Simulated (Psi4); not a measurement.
# C2H4S (SMILES C1CS1) at PBE/def2-SVP (density fitting with cc-pvqz-jkfit, sweep point 5)

What is the vertical ionisation energy of C2H4S at PBE/def2-SVP (density fitting with cc-pvqz-jkfit, sweep point 5)? 

Program for the calculation: Psi4 1.11.

## Step 1: The structure to begin with

C2H4S: 7 atoms, total charge 0, spin state singlet. SMILES: `C1CS1`. Geometry: relaxed at PBE0-D4/def2-TZVP.

Bond lengths: C1–C2 1.478 Å, C1–S3 1.802 Å, C2–S3 1.802 Å, C1–H4 1.084 Å, C1–H5 1.084 Å, C2–H6 1.084 Å, C2–H7 1.084 Å. Some angles: C1–C2–S3 65.8°, C2–C1–S3 65.8°, C1–S3–C2 48.4°, C1–C2–H6 118.1°, C1–C2–H7 118.1°, S3–C2–H6 115.4°, S3–C2–H7 115.4°, C2–C1–H4 118.1°, C2–C1–H5 118.1°, S3–C1–H4 115.4°.

## Step 2: A single-point energy at PBE/def2-SVP (density fitting with cc-pvqz-jkfit, sweep point 5)

job.py

```python
import psi4

psi4.set_memory(1600000000)
psi4.set_num_threads(1)
psi4.set_output_file('run.log', False)

geom = psi4.geometry("""
0 1
C     -0.97466404     0.23334338    -0.98299774
C      1.13527187    -0.06818132     0.82291904
S     -1.69718193    -1.74535105     1.69145606
H     -0.84799570    -0.73402632    -2.78419019
H     -1.95029185     2.03381774    -1.03420931
H      1.61628275     1.52410191     2.01849206
H      2.71857890    -1.24372325     0.26849229
units au
symmetry c1
""")

psi4.set_options(dict(basis='def2-SVP', puream=True, scf_type='df', dft_radial_points=99, dft_spherical_points=590, df_basis_scf='cc-pvqz-jkfit'))

E = psi4.energy("PBE")
print('E =', round(E, 9))
for k, v in sorted(psi4.core.scalar_variables().items()):
    print(f'{k:45s} {v:18.10f}')
```

Launch:

```
python job.py
```

run.log:

```text
[...]
  Running in c1 symmetry.
[...]
  Nuclear repulsion =  101.815066976049138
[...]
  Multiplicity = 1
[...]
  Nalpha       = 16
  Nbeta        = 16
[...]
    Number of basis functions: 66
[...]
   @DF-RKS iter   1:  -475.95256931008726    2.08543e-01   1.23031e-02 DIIS/ADIIS
[...]
   @DF-RKS iter   8:  -476.31793780971657   -5.77766e-08   6.72025e-07 DIIS
[...]
    Orbital Energies [Eh]
    ---------------------
    Doubly Occupied:
       1A    -88.015049     2A     -9.932841     3A     -9.932821
       4A     -7.660833     5A     -5.689650     6A     -5.686106
       7A     -5.675913     8A     -0.794003     9A     -0.552982
      10A     -0.551531    11A     -0.443563    12A     -0.407427
      13A     -0.339040    14A     -0.290311    15A     -0.285454
      16A     -0.186661
[...]
  @DF-RKS Final Energy:  -476.31793780971657
   => Energetics <=
    Nuclear Repulsion Energy =            101.8150669760491382
    One-Electron Energy =                -856.5853476572913223
    Two-Electron Energy =                 316.1911785611463301
    DFT Exchange-Correlation Energy =     -37.7388356896206858
    Empirical Dispersion Energy =           0.0000000000000000
    VV10 Nonlocal Energy =                  0.0000000000000000
    Total Energy =                       -476.3179378097165682
[...]
 Multipole Moments:
 ------------------------------------------------------------------------------------
     Multipole            Electronic (a.u.)      Nuclear  (a.u.)        Total (a.u.)
 ------------------------------------------------------------------------------------
 L = 1.  Multiply by 2.5417464519 to convert [e a0] to [Debye]
 Dipole X            :         -2.0396848            2.4299375            0.3902527
 Dipole Y            :         -2.0975697            2.4988984            0.4013286
 Dipole Z            :          2.0328073           -2.4217460           -0.3889387
 Magnitude           :                                                    0.6816415
[...]
```

On the terminal:

```text
E = -476.31793781
CURRENT ENERGY                                   -476.3179378097
CURRENT REFERENCE ENERGY                         -476.3179378097
DD SOLVATION ENERGY                                 0.0000000000
DFT FUNCTIONAL TOTAL ENERGY                      -476.3179378097
DFT TOTAL ENERGY                                 -476.3179378097
DFT VV10 ENERGY                                     0.0000000000
DFT XC ENERGY                                     -37.7388356896
GRID ELECTRONS ALPHA                               16.0000003081
GRID ELECTRONS BETA                                16.0000003081
GRID ELECTRONS TOTAL                               32.0000006163
NUCLEAR REPULSION ENERGY                          101.8150669760
ONE-ELECTRON ENERGY                              -856.5853476573
PCM POLARIZATION ENERGY                             0.0000000000
PE ENERGY                                           0.0000000000
SCF ITERATION ENERGY                             -476.3179378097
SCF ITERATIONS                                      8.0000000000
SCF TOTAL ENERGY                                 -476.3179378097
TWO-ELECTRON ENERGY                               316.1911785611
XC GRID RADIAL POINTS                              99.0000000000
XC GRID SPHERICAL POINTS                          590.0000000000
XC GRID TOTAL POINTS                           384477.0000000000
```

It took 11 s on 1 thread of Intel Xeon at 2.70GHz, shared host; peak memory 0.93 GiB.

## Step 3: The doublet cation at the same level

calc.py

```python
import psi4

psi4.set_memory('1600 MB')
psi4.set_num_threads(1)
psi4.core.set_output_file('psi4.out', False)

molecule = psi4.geometry("""
1 2
C     -0.97466404     0.23334338    -0.98299774
C      1.13527187    -0.06818132     0.82291904
S     -1.69718193    -1.74535105     1.69145606
H     -0.84799570    -0.73402632    -2.78419019
H     -1.95029185     2.03381774    -1.03420931
H      1.61628275     1.52410191     2.01849206
H      2.71857890    -1.24372325     0.26849229
units bohr
symmetry c1
""")

options = {'reference': 'uks', 'puream': True, 'scf_type': 'df', 'dft_radial_points': 99, 'dft_spherical_points': 590, 'df_basis_scf': 'cc-pvqz-jkfit', 'maxiter': 100}
psi4.set_options(options)

e_tot = psi4.energy('pbe/def2-SVP')
print(f'total energy {e_tot:.8f} hartree = {e_tot * 27.211386:.5f} eV')
```

Launch:

```
python calc.py
```

psi4.out:

```text
[...]
  Running in c1 symmetry.
[...]
  Nuclear repulsion =  101.815066976049138
[...]
  Multiplicity = 2
[...]
  Nalpha       = 16
  Nbeta        = 15
[...]
    Number of basis functions: 66
[...]
   @DF-UKS iter   1:  -475.60615723522574    5.54955e-01   1.25109e-02 ADIIS/DIIS
[...]
   @DF-UKS iter   9:  -475.99059195541543   -1.74723e-08   3.36281e-07 DIIS
[...]
   @S^2 Observed:                7.532860001E-01
[...]
    Orbital Energies [Eh]
    ---------------------
    Alpha Occupied:
       1A    -88.372287     2A    -10.184525     3A    -10.184508
       4A     -8.015052     5A     -6.044788     6A     -6.038742
       7A     -6.034407     8A     -1.085865     9A     -0.843072
      10A     -0.801460    11A     -0.701657    12A     -0.674208
      13A     -0.581016    14A     -0.572143    15A     -0.558306
      16A     -0.528156
    Alpha Virtual:
      17A     -0.283938    18A     -0.231048    19A     -0.147203
      20A     -0.143150    21A     -0.110549    22A     -0.041684
      23A     -0.038609    24A      0.064493    25A      0.111095
[...]
  @DF-UKS Final Energy:  -475.99059195541543
   => Energetics <=
    Nuclear Repulsion Energy =            101.8150669760491382
    One-Electron Energy =                -847.2280828487781719
    Two-Electron Energy =                 306.8416848887068795
    DFT Exchange-Correlation Energy =     -37.4192609713932711
    Empirical Dispersion Energy =           0.0000000000000000
    VV10 Nonlocal Energy =                  0.0000000000000000
    Total Energy =                       -475.9905919554154252
[...]
 Multipole Moments:
 ------------------------------------------------------------------------------------
     Multipole            Electronic (a.u.)      Nuclear  (a.u.)        Total (a.u.)
 ------------------------------------------------------------------------------------
 L = 1.  Multiply by 2.5417464519 to convert [e a0] to [Debye]
 Dipole X            :         -2.1298450            2.4299375            0.3000925
 Dipole Y            :         -2.1902828            2.4988984            0.3086156
 Dipole Z            :          2.1226550           -2.4217460           -0.2990911
 Magnitude           :                                                    0.5241703
[...]
```

Standard output:

```text
total energy -475.99059196 hartree = -12952.36373 eV
```

Wall time 16 s (1 thread of Intel Xeon at 2.70GHz, shared host); peak memory 0.93 GiB.

## Step 4: Summary of results

Level: PBE/def2-SVP (density fitting with cc-pvqz-jkfit, sweep point 5).

```
                                          quantity          value
                       singlet C2H4S: total energy  -476.31794 Eh
                      singlet C2H4S: dipole moment         1.73 D
                        singlet C2H4S: HOMO energy       -5.08 eV
                        singlet C2H4S: LUMO energy       -0.34 eV
                      singlet C2H4S: HOMO–LUMO gap        4.74 eV
                      doublet cation: total energy  -475.99059 Eh
doublet cation: HOMO energy (highest over α and β)      -14.37 eV
 doublet cation: LUMO energy (lowest over α and β)      -12.60 eV
                              doublet cation: ⟨S²⟩          0.753
vertical ionisation energy (to the doublet cation)       8.908 eV
```

In words: The vertical ionisation energy comes to 8.91 eV (859 kJ/mol). The negative HOMO energy of the first species, 5.08 eV, lies 3.83 eV below that difference.
